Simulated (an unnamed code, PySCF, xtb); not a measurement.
Pair of molecules: CH4 (SMILES C) (first 5 atoms) with C2H4 (SMILES C=C); geometry from B3LYP-D3(BJ)/def2-TZVP, rigid monomers moved along the line of their centres of mass till H2···C6 is 3.42 Å.
(charge 0, multiplicity 1):
```tsv
atom	x (Å)	y (Å)	z (Å)
C	0.0112	-0.0139	-0.4492
H	0.5747	0.1408	0.4694
H	0.5880	0.3476	-1.2996
H	-0.1927	-1.0766	-0.5752
H	-0.9306	0.5309	-0.3922
C	-0.5234	0.0218	3.7051
C	0.5023	0.0071	4.5432
H	-0.9138	-0.8877	3.2652
H	-1.0141	0.9447	3.4208
H	0.8932	0.9175	4.9814
H	0.9937	-0.9160	4.8260
```

Interaction energies are E(AB) − E(A) − E(B) at the monomers' geometry in the complex; basis-set methods are counterpoise corrected. Rows marked so take none.

Rows in 3-21G, 6-31G*, STO-3G carry no dispersion term and start afresh at each structure (6-31G* with six Cartesian d functions). MP2/6-31G* freezes PySCF's default core.

The values were computed with the unnamed code; PySCF for 3-21G rows, 6-31G* rows, STO-3G rows; xtb for the GFN methods. Each number belongs to the level named beside it.

| level | interaction energy (kcal/mol) |
|---|---|
| GFN-FF | -0.38 |
| GFN1-xTB | -0.38 |
| HF/STO-3G (no counterpoise) | 0.00 |
| BP86/6-31G* (no counterpoise) | 0.05 |
| r2SCAN/def2-TZVPPD | -0.23 |
| B3LYP/3-21G (no counterpoise) | -0.25 |
| B3LYP/6-31G* | 0.09 |
| M06-2X/6-31G* (no counterpoise) | … |
| MP2/6-31G* | … |

### Question
Some entries are withheld; supply them.

### Answer

- M06-2X/6-31G* (no counterpoise), interaction energy (kcal/mol): -0.52
- MP2/6-31G*, interaction energy (kcal/mol): -0.15
